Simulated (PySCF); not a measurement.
Gas-phase reaction: AlH(CH₃)₂ + 2 C₃H₃ (propargyl) ⇌ AlH + 2 C₄H₆ (cyclic)

Method: PySCF energies plus ideal-gas RRHO corrections (1 bar). † marks an energy on the PBE0/def2-TZVP geometry and frequencies. MP2 and CCSD(T) freeze the core. Open shells (unrestricted): C₃H₃ (propargyl) (multiplicity 2); the rest are closed-shell singlets. B3LYP is the form with VWN-RPA correlation. AlH(CH₃)₂: computed as isolated molecules; such fragments, hydroxides, amides, oligomers or adducts are transient or little studied in the gas. MP2 isn't extrapolated to the basis-set limit. CCSD(T) isn't extrapolated to the basis-set limit. Warning, large T1 diagnostic: C₃H₃ (propargyl) (CCSD(T)/def2-TZVPP†). Warning, spin contamination: C₃H₃ (propargyl) (CCSD(T)/def2-TZVPP†, MP2/def2-TZVPP†).

CCSD(T)/def2-TZVPP† gives ΔH°(298 K) = -140 kJ.

Question: What do MP2/def2-TZVPP†, BLYP/def2-TZVP†, B3LYP/def2-TZVP† give?

Answer: MP2/def2-TZVPP†: -206 kJ; BLYP/def2-TZVP†: -54 kJ; B3LYP/def2-TZVP†: -78 kJ. For scale, ΔH°(298 K) is -140 kJ at this level, -141 kJ at ωB97M-V/def2-TZVP†, and runs from -225 to 6 kJ over the 19 levels computed.
